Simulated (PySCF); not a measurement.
One of the candidates below gave these computed data.

All candidates are C4H8O.

- Polarisability: 51.5 au [CAM-B3LYP/def2-SVPD]
- UV, strongest line: among the 8 lowest singlet transitions: S7 at 8.60 eV (144 nm, f = 0.038) [TDDFT CAM-B3LYP/def2-SVPD]
- Rotational structure: rotational constants A, B, C: 12.715, 3.220, 2.888 GHz [GFN2-xTB]
- Triplet: lowest triplet excitation (Tamm–Dancoff): 6.80 eV [TDA CAM-B3LYP/def2-SVPD]
- UV, first state: lowest singlet excitation: 7.11 eV (174 nm, f = 0.010) [TDDFT CAM-B3LYP/def2-SVPD]
- Dipole: 1.88 D [CAM-B3LYP/def2-SVPD]

Electronic properties: PySCF, gas phase, density fitting. Levels stand in brackets. The structure is a single GFN2-xTB conformer in the gas phase; no vibrational or solvent corrections.

Question: Which candidate is it?
A. `OC1CCC1`
B. `OCC1CC1`
C. `C=COCC`
D. `C/C=C/OC`

Answer: B. It is `OCC1CC1`. Numbering: `[OH:1][CH2:2][CH:3]1[CH2:4][CH2:5]1`. Its formula, C4H8O, gives 1 degree of unsaturation: 1 ring and 0 π bonds in the structure found. The optimised geometry has point group C1 and is an asymmetric top.

The others, at the same levels:
- `C=COCC` fails: its computed lowest singlet excitation is 6.63 eV (187 nm, f = 0.052) (against 7.11 eV), lowest triplet excitation (Tamm–Dancoff) is 4.51 eV (against 6.80 eV) and strongest line among the 8 lowest singlet transitions is S3 at 7.21 eV (172 nm, f = 0.331) (against S7 at 8.60 eV).
- `OC1CCC1` fails: its computed lowest singlet excitation is 6.80 eV (182 nm, f = 0.007) (against 7.11 eV), lowest triplet excitation (Tamm–Dancoff) is 6.53 eV (against 6.80 eV) and strongest line among the 8 lowest singlet transitions is S4 at 8.13 eV (152 nm, f = 0.034) (against S7 at 8.60 eV).
- `C/C=C/OC` fails: its computed lowest singlet excitation is 6.32 eV (196 nm, f = 0.020) (against 7.11 eV), lowest triplet excitation (Tamm–Dancoff) is 4.42 eV (against 6.80 eV) and strongest line among the 8 lowest singlet transitions is S4 at 7.03 eV (176 nm, f = 0.328) (against S7 at 8.60 eV).

Each candidate is one conformer, not necessarily the lowest. The conformers computed, where there is a choice (atom-mapped SMILES and torsion angles):
- `[OH:1][CH2:2][CH:3]1[CH2:4][CH2:5]1`: O1–C2–C3–C4 85°, H–O1–C2–C3 -54°
- `[CH2:1]=[CH:2][O:3][CH2:4][CH3:5]`: C1–C2–O3–C4 0°, C2–O3–C4–C5 180°
- `[OH:1][CH:2]1[CH2:3][CH2:4][CH2:5]1`: H–O1–C2–C3 68°
- `[CH3:1]/[CH:2]=[CH:3]/[O:4][CH3:5]`: C2–C3–O4–C5 0°

Timing: 4 timed runs behind this (TDDFT CAM-B3LYP/def2-SVPD; inputs of 13 atoms) took 18 to 23 s of wall time each, on one thread (processor not recorded).
